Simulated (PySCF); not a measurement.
ethylamine (C₂H₇N), SMILES CCN. Atoms are numbered in the order given.

```xyz
10

C      1.1819     0.4546     0.0168
C      0.0501    -0.5541    -0.1032
N     -1.2471     0.1186    -0.0016
H      2.1528    -0.0324    -0.0916
H      1.0887     1.2263    -0.7486
H      1.1641     0.9454     0.9938
H      0.1911    -1.3471     0.6466
H      0.0954    -1.0374    -1.0826
H     -2.0074    -0.5444    -0.0960
H     -1.3471     0.5561     0.9080
```

The structure is a stationary point at B3LYP-D3(BJ)/def2-TZVP. One conformer was computed; it need not be the lowest.

Method: PBE/def2-TZVPD (PySCF).

Mulliken values depend strongly on the basis, most of all with diffuse functions as here. ESP charges are fitted to the potential on shells at 1.4 to 2.0 van der Waals radii. Atomic charges (e):

```json
[
 {"atom": "C1", "meta-Löwdin": "-0.35", "IAO": "-0.44", "Mulliken": "-0.75", "ESP fit": "-0.45"},
 {"atom": "C2", "meta-Löwdin": "-0.10", "IAO": "(withheld)", "Mulliken": "-0.10", "ESP fit": "0.44"},
 {"atom": "N3", "meta-Löwdin": "-0.50", "IAO": "(withheld)", "Mulliken": "-0.48", "ESP fit": "-0.90"},
 {"atom": "H4", "meta-Löwdin": "0.12", "IAO": "0.15", "Mulliken": "0.22", "ESP fit": "0.09"},
 {"atom": "H5", "meta-Löwdin": "0.12", "IAO": "0.15", "Mulliken": "0.19", "ESP fit": "0.13"},
 {"atom": "H6", "meta-Löwdin": "0.11", "IAO": "0.14", "Mulliken": "0.22", "ESP fit": "0.13"},
 {"atom": "H7", "meta-Löwdin": "0.08", "IAO": "(withheld)", "Mulliken": "0.18", "ESP fit": "-0.08"},
 {"atom": "H8", "meta-Löwdin": "0.11", "IAO": "(withheld)", "Mulliken": "0.18", "ESP fit": "0.01"},
 {"atom": "H9", "meta-Löwdin": "0.21", "IAO": "0.25", "Mulliken": "0.17", "ESP fit": "0.31"},
 {"atom": "H10", "meta-Löwdin": "0.21", "IAO": "0.25", "Mulliken": "0.17", "ESP fit": "0.33"}
]
```

What belongs in the gaps? (Estimate from the structure and the level; the computed values follow.)


- C2, IAO: -0.15
- N3, IAO: -0.60
- H7, IAO: 0.11
- H8, IAO: 0.14
